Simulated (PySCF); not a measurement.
Species: C4H5N.
Atom-mapped SMILES: `[N:1]#[C:2][CH:3]1[CH2:4][CH2:5]1` (hydrogens: H6 on C3; H7, H8 on C4; H9, H10 on C5)

Geometry (PBE0-D3(BJ)/def2-SVP, Å), atoms numbered from 1 in this order:
```xyz
10
C4H5N angstrom
N      2.8098   -0.3133   -0.1403
C      1.7029   -0.2018    0.1837
C      0.3261   -0.0624    0.5750
C     -0.7595   -0.6616   -0.2897
C     -0.5953    0.8176   -0.2376
H      0.1732   -0.0840    1.6583
H     -0.4432   -1.1859   -1.1942
H     -1.6029   -1.1185    0.2330
H     -0.1647    1.3217   -1.1057
H     -1.3218    1.4115    0.3218
```

Method: core-valence-separated Tamm–Dancoff BHandHLYP/aug-pcX-1 (pcseg-1 on H) in PySCF, non-relativistic, gas phase, PBE0-D3(BJ)/def2-SVP geometry. BHandHLYP without relativity tends to put these K edges a few eV too low, so spacings mean more than positions.

The lowest roots of each edge with f over 0.003 (five at most, numbered afresh; weaker and dark ones are left out), with transition dipoles (au) in the frame of the coordinates:

| root | edge | E (eV) | μx | μy | μz |
| --- | --- | --- | --- | --- | --- |
| 1 | C | 283.99 | 0.0251 | -0.0059 | 0.0911 |
| 2 | C | 284.16 | -0.0105 | -0.0948 | -0.0032 |
| 3 | C | 286.07 | -0.0054 | -0.0415 | -0.0022 |
| 4 | C | 286.08 | -0.0520 | 0.0087 | -0.0684 |
| 5 | C | 286.22 | -0.0796 | 0.0085 | -0.0242 |
| 6 | N | 397.14 | -0.0222 | 0.0051 | -0.0777 |
| 7 | N | 397.49 | 0.0086 | 0.0785 | 0.0027 |
| 8 | N | 402.55 | -0.0257 | 0.0028 | 0.0005 |

Q: What are the oscillator strengths?

A: f = (2/3) ΔE |μ|², with ΔE in hartree (27.2114 eV):

```csv
root,ΔE (Eh),|μ|² (au),f,core hole on
1,10.4366,0.008957,0.062,C2
2,10.4426,0.009114,0.063,C2
3,10.5131,0.001756,0.012,C4/C5
4,10.5134,0.007457,0.052,C4/C5
5,10.5184,0.006993,0.049,C4/C5
6,14.5946,0.006548,0.064,N1
7,14.6074,0.006245,0.061,N1
8,14.7934,0.000667,0.007,N1
```

Q: Molecules are fixed in this frame and the field points along (0, 1, 1)/√2. What effective strengths 3 f cos²θ do the roots have (θ between field and μ)?

A: root 1 (C2): 0.076, root 2 (C2): 0.100, root 3 (C4/C5): 0.020, root 4 (C4/C5): 0.037, root 5 (C4/C5): 0.003, root 6 (N1): 0.077, root 7 (N1): 0.096, root 8 (N1): 0.000. Averaged over all orientations cos²θ is 1/3, which gives f back.

Cost: the PySCF run behind this (10 atoms in its input) took 10 s (wall time) on one thread (processor not recorded).
